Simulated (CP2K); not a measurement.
**PM6 run of C2HF2N (SMILES N#CC(F)F)**

What is the energy change on altering one bond length of C2HF2N at PM6? 

Program for the calculation: CP2K 2026.2.

### Step 1. Starting point

C2HF2N: 6 atoms, total charge 0, spin state singlet. SMILES: `N#CC(F)F`. The coordinates come from a GFN2-xTB relaxation.

Bond lengths: N1–C2 1.139 Å, C2–C3 1.466 Å, C3–F4 1.350 Å, C3–F5 1.350 Å, C3–H6 1.105 Å. Angles: N1–C2–C3 179.3°, C2–C3–F4 110.7°, C2–C3–F5 110.8°, F4–C3–F5 107.4°, C2–C3–H6 110.8°, F4–C3–H6 108.5°, F5–C3–H6 108.5°.

### Step 2. Energy and gradient at PM6

Contents of molecule.xyz:

```xyz
6

N      1.127190    -1.730740     0.607160
C      0.531100    -0.809780     0.299040
C     -0.236210     0.380750    -0.080610
F     -1.426460     0.031950    -0.614590
F      0.426680     1.102740    -1.009110
H     -0.422300     1.025080     0.798110
```

Contents of calc.inp:

```
&GLOBAL
   PROJECT calc
   RUN_TYPE ENERGY_FORCE
   PRINT_LEVEL MEDIUM
&END GLOBAL

&FORCE_EVAL
   METHOD QS
   &DFT
      CHARGE 0
      MULTIPLICITY 1
      &QS
         METHOD PM6
         EPS_DEFAULT 1.0E-10
         &SE
            &COULOMB
               CUTOFF [angstrom] 50
               RC_RANGE [angstrom] 0
            &END COULOMB
            &EXCHANGE
               CUTOFF [angstrom] 50
               RC_RANGE [angstrom] 0
            &END EXCHANGE
         &END SE
      &END QS
      ! isolated system
      &POISSON
         PERIODIC NONE
         POISSON_SOLVER ANALYTIC
      &END POISSON
      ! self-consistent field
      &SCF
         SCF_GUESS ATOMIC
         EPS_SCF 1.0E-07
         MAX_SCF 30
         &OT ON
            MINIMIZER CG
            PRECONDITIONER FULL_ALL
         &END OT
         &OUTER_SCF
            EPS_SCF 1.0E-07
            MAX_SCF 5
         &END OUTER_SCF
      &END SCF
      ! extra output
      &PRINT
         &MOMENTS
            PERIODIC F
            REFERENCE COM
            MAX_MOMENT 1
         &END MOMENTS
         &MO_CUBES
            NLUMO 5
            NHOMO -1
            WRITE_CUBE F
         &END MO_CUBES
         &HIRSHFELD OFF
         &END HIRSHFELD
      &END PRINT
   &END DFT
   ! structure
   &SUBSYS
      ! box in angstrom
      &CELL
         ABC [angstrom] 14.6 14.8 13.8
         PERIODIC NONE
      &END CELL
      &TOPOLOGY
         COORD_FILE_NAME molecule.xyz
         COORD_FILE_FORMAT XYZ
         &CENTER_COORDINATES
         &END CENTER_COORDINATES
      &END TOPOLOGY
   &END SUBSYS
   ! extra output
   &PRINT
      &FORCES ON
      &END FORCES
   &END PRINT
&END FORCE_EVAL
```

On the command line:

```console
$ OMP_NUM_THREADS=1 cp2k.psmp -i calc.inp -o calc.out
```

What it wrote:

```text
CP2K| version string:                                       CP2K version 2026.2
[...]
 GLOBAL| Method name                                                        CP2K
[...]
 GLOBAL| Run type                                                   ENERGY_FORCE
[...]
                             - Atoms:                                          6
[...]
                             - Spherical basis functions:                     21
[...]
 Number of electrons:                                                         28
[...]
     1 OT CG       0.15E+00    0.0     0.34672633       -45.5790828369 -4.56E+01
[...]
     8 OT CG       0.45E+00    0.0     0.00000008       -50.6918912484 -5.78E-12
  *** SCF run converged in     8 steps ***
  Core-core repulsion energy [eV]:                           1965.42347018466216
  Core Hamiltonian energy [eV]:                             -2271.83391326221135
  Two-electron integral energy [eV]:                        -2145.97213619278909
  Electronic energy [eV]:                                   -3344.81998135860567
  Total energy [eV]:                                        -1379.39651117394351
  Atomic reference energy [eV]:                              1376.53550837192529
  Heat of formation [kcal/mol]:                               -65.97629719042867
[...]
 SE_DIPOLE| Moment [Debye]          0.84823196      -1.79566427      -0.87093419
 SE_DIPOLE| Derivative [a.u.]       0.00000000       0.00000000       0.00000000
 *** WARNING in qs_scf_post_se.F:140 :: Printing of MO cube files not ***
 *** implemented for Semi-Empirical method.                           ***
 ENERGY| Total FORCE_EVAL ( QS ) energy [hartree]            -50.691891248360932
 FORCES| Atomic forces [hartree/bohr]
 FORCES|   Atom     x               y               z               |f|
 FORCES|      1  1.71617016E-02 -2.62408959E-02  9.56410776E-03   3.27807989E-02
 FORCES|      2 -1.34198543E-02  1.85434976E-02 -1.32668308E-02   2.64568061E-02
 FORCES|      3  1.09587061E-03  2.18278143E-03  1.22988653E-02   1.25390412E-02
 FORCES|      4  3.99740649E-03  1.81751446E-03 -9.07966080E-03   1.00857750E-02
 FORCES|      5 -6.02960471E-03 -4.02335088E-03 -6.91404983E-03   1.00173634E-02
 FORCES|      6 -2.80551970E-03  7.72045329E-03  7.39756833E-03   1.10544270E-02
 FORCES| Sum    -4.99600361E-16 -7.77156117E-16  1.11022302E-16
 FORCES| Total atomic force                                       9.30536460E-16
[...]
```

Wall time 1.4 s (1 thread of AMD EPYC 7B13 (Zen 3), shared host); peak memory 0.19 GiB.

### Step 3. The distorted shape at the same level

molecule.xyz: that of step 2 with these lines changed.

```diff
@@ -2,3 +2,3 @@
 
-N      1.127190    -1.730740     0.607160
+N      1.067561    -1.638614     0.576338
 C      0.531100    -0.809780     0.299040
```

Contents of calc.inp:

```
&GLOBAL
    PROJECT_NAME calc
    RUN_TYPE ENERGY_FORCE
    PRINT_LEVEL MEDIUM
&END GLOBAL

&FORCE_EVAL
    METHOD QS
    &DFT
        &QS
            METHOD PM6
            EPS_DEFAULT 1.0E-10
            &SE
                &COULOMB
                    CUTOFF [angstrom] 50
                    RC_RANGE [angstrom] 0
                &END COULOMB
                &EXCHANGE
                    CUTOFF [angstrom] 50
                    RC_RANGE [angstrom] 0
                &END EXCHANGE
            &END SE
        &END QS
        ! no periodic images
        &POISSON
            PERIODIC NONE
            POISSON_SOLVER ANALYTIC
        &END POISSON
        ! self-consistent field
        &SCF
            SCF_GUESS ATOMIC
            EPS_SCF 1.0E-07
            MAX_SCF 30
            &OT
                MINIMIZER CG
                PRECONDITIONER FULL_ALL
            &END OT
            &OUTER_SCF
                EPS_SCF 1.0E-07
                MAX_SCF 5
            &END OUTER_SCF
        &END SCF
        ! extra output
        &PRINT
            &MOMENTS
                PERIODIC F
                REFERENCE COM
                MAX_MOMENT 1
            &END MOMENTS
            &MO_CUBES
                NLUMO 5
                NHOMO -1
                WRITE_CUBE F
            &END MO_CUBES
            &HIRSHFELD OFF
            &END HIRSHFELD
        &END PRINT
    &END DFT
    ! structure
    &SUBSYS
        ! box in angstrom
        &CELL
            ABC 14.5 14.7 13.8
            PERIODIC NONE
        &END CELL
        &TOPOLOGY
            COORD_FILE_NAME molecule.xyz
            COORD_FILE_FORMAT XYZ
            &CENTER_COORDINATES
            &END CENTER_COORDINATES
        &END TOPOLOGY
    &END SUBSYS
    &PRINT
        &FORCES ON
        &END FORCES
    &END PRINT
&END FORCE_EVAL
```

On the command line:

```console
$ OMP_NUM_THREADS=1 cp2k.psmp -i calc.inp > calc.out 2>&1
```

What it wrote:

```text
CP2K| version string:                                       CP2K version 2026.2
[...]
 GLOBAL| Method name                                                        CP2K
[...]
 GLOBAL| Run type                                                   ENERGY_FORCE
[...]
                             - Atoms:                                          6
[...]
                             - Spherical basis functions:                     21
[...]
 Number of electrons:                                                         28
[...]
     1 OT CG       0.15E+00    0.0     0.35573141       -45.3671340764 -4.54E+01
[...]
     8 OT CG       0.42E+00    0.0     0.00000007       -50.6463694830 -7.09E-12
  *** SCF run converged in     8 steps ***
  Core-core repulsion energy [eV]:                           1993.92581419094608
  Core Hamiltonian energy [eV]:                             -2276.34060301100180
  Two-electron integral energy [eV]:                        -2191.48602424419050
  Electronic energy [eV]:                                   -3372.08361513309728
  Total energy [eV]:                                        -1378.15780094215120
  Atomic reference energy [eV]:                              1376.53550837192529
  Heat of formation [kcal/mol]:                               -37.41095837709228
[...]
 SE_DIPOLE| Moment [Debye]          0.73958541      -1.62899636      -0.93002036
 SE_DIPOLE| Derivative [a.u.]       0.00000000       0.00000000       0.00000000
 *** WARNING in qs_scf_post_se.F:140 :: Printing of MO cube files not ***
 *** implemented for Semi-Empirical method.                           ***
 ENERGY| Total FORCE_EVAL ( QS ) energy [hartree]            -50.646369482973206
 FORCES| Atomic forces [hartree/bohr]
 FORCES|   Atom     x               y               z               |f|
 FORCES|      1  2.20365774E-01 -3.40133782E-01  1.14734356E-01   4.21207831E-01
 FORCES|      2 -2.08682790E-01  3.20104520E-01 -1.14526795E-01   3.98913270E-01
 FORCES|      3 -6.26020791E-03  1.36334585E-02  8.74837137E-03   1.73665021E-02
 FORCES|      4  3.96786150E-03  2.23459083E-03 -9.08996736E-03   1.01668494E-02
 FORCES|      5 -6.36879604E-03 -3.78521707E-03 -6.85814777E-03   1.00957230E-02
 FORCES|      6 -3.02184173E-03  7.94643061E-03  6.99218233E-03   1.10076292E-02
 FORCES| Sum     1.66533454E-16  5.55111512E-16  3.33066907E-16
 FORCES| Total atomic force                                       6.68442778E-16
[...]
```

Wall time 1.4 s (1 thread of AMD EPYC 7B13 (Zen 3), shared host); peak memory 0.19 GiB.

### Step 4. What came out

Level: PM6.

| quantity | value |
| --- | --- |
| first shape: total energy | -50.69189 Eh |
| first shape: dipole moment | 2.17 D |
| first shape: heat of formation at this unrelaxed shape | -66.0 kcal/mol |
| first shape: largest force on an atom | 1.686 eV/Å |
| distorted shape: total energy | -50.64637 Eh |
| distorted shape: dipole moment | 2.02 D |
| distorted shape: heat of formation at this unrelaxed shape | -37.4 kcal/mol |
| distorted shape: largest force on an atom | 21.659 eV/Å |
| energy change with the N1–C2 bond shortened from 1.139 to 1.026 Å | 1.239 eV |

**Reading.** With the N1–C2 bond shortened from 1.139 to 1.026 Å the energy rises by 1.24 eV (120 kJ/mol). The first shape isn't relaxed at this level, so the change isn't measured from a minimum. The largest force (first shape) is 1.69 eV/Å: the shape isn't a stationary point for this species at this level.
